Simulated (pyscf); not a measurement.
A first-order saddle from PySCF, ωB97X-D3(BJ)/def2-SVP:

```
O
Si 1 1.6058
F 2 1.6032 1 112.54
F 2 1.6068 3 106.88 1 125.14
F 2 1.6127 3 106.76 4 113.01
H 1 1.3320 2 129.96 3 -173.22
C 6 1.2000 1 111.97 2 90.64
F 7 1.2729 6 121.69 1 71.21
F 7 1.2749 6 121.95 1 -80.21
```

Surface: singlet, charge 0. Lowest wavenumbers (cm⁻¹): 1247i, 9, 42, 81, 170.

Problem. What reaction is this the transition state of?

Solution. HO–Si(F)(F)–F (SMILES O[Si](F)(F)F) + F–C:–F (SMILES F[C]F) [singlet] ⇌ F–CH(F)–O–Si(F)(F)–F (SMILES FC(F)O[Si](F)(F)F), an insertion read from left to right: H–O broken and C–O, C–H formed. At ωB97M-D3(BJ)/def2-TZVP it lies +21.0 kcal/mol from the left side and +75.9 kcal/mol from the right (each side as separated species at their lowest minima found). On the reactant side the descent ends in a complex (not fully relaxed), 5.5 kcal/mol under the separated species and 25.6 kcal/mol under the saddle at ωB97X-D3(BJ)/def2-TZVP. This is the saddle that the search found; another between the same sides may lie lower.
